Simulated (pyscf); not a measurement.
Optimised with ωB97X-D3(BJ)/def2-SVP in PySCF.

Problem. PBE/def2-TZVP puts the barrier of HO–SiH₂–O–Zr(OH)(OH)–Cl (SMILES O[SiH2][O][Zr]([OH])([OH])[Cl]) + H₂ (SMILES [H][H]) → HO–Zr(OH)(OH)–Cl (SMILES [OH][Zr]([OH])([OH])[Cl]) + HO–SiH₃ (SMILES O[SiH3]) (four-centre exchange; singlet surface; O–Si, H–H broken, H–O, H–Si formed) at 52.6 kcal/mol and the reaction energy at +22.4 kcal/mol, from the separated reactants. What do r²SCAN/def2-TZVP, B3LYP-D3(BJ)/def2-TZVP, ωB97M-D3(BJ)/def2-TZVP give on the same structures?

Solution. r²SCAN: ΔE‡ = 55.8 kcal/mol, ΔE = +27.4 kcal/mol; B3LYP-D3(BJ): ΔE‡ = 61.7 kcal/mol, ΔE = +25.6 kcal/mol; ωB97M-D3(BJ): ΔE‡ = 59.9 kcal/mol, ΔE = +25.0 kcal/mol. PBE's barrier lies under all of them, by 3.2 to 9.2 kcal/mol. Its reaction energy lies under all of them, by 2.6 to 5.0 kcal/mol. On the reactant side the descent ends in a loose adduct with H₂ (not fully relaxed), 0.8 kcal/mol under the separated species and 59.8 kcal/mol under the saddle at ωB97X-D3(BJ)/def2-TZVP. On the product side the descent ends in an adduct with a O–Zr, O–Si contact (not fully relaxed), 15.3 kcal/mol under the separated species and 43.4 kcal/mol under the saddle at ωB97X-D3(BJ)/def2-TZVP. HO–SiH₂–O–Zr(OH)(OH)–Cl is closed into a four-membered ring by a dative O–Zr contact from the silanol oxygen. This is the saddle that the search found; another between the same sides may lie lower. Elements past Kr carry the def2 core potentials, without spin-orbit coupling.
